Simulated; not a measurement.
## Rock-salt SrTe

Computed with HSE06 (plane waves, PAW).

Settings: plane-wave cutoff 460 eV, 8×8×8 k mesh, Fermi–Dirac smearing 0.01 eV, scalar-relativistic PAW data made under PBE.

Cell: measured lattice: a = b = c = 6.640 Å, α = β = γ = 90.00°.

| Property | Value |
|---|---|
| band gap | 2.41 eV (on the SCF k mesh) |
| smallest direct gap on the k points sampled | 3.24 eV |
| Γ–Γ gap | 3.74 eV |

Note: cell and atoms aren't relaxed at this level (pressure 0.9 GPa).

Spin–orbit coupling is not included; with these elements it can move the gap by several tenths of an eV or more.

The computed numbers hold no vibrational or temperature effects.

Cost on a shared machine: about 5 core-minutes (a rough figure).
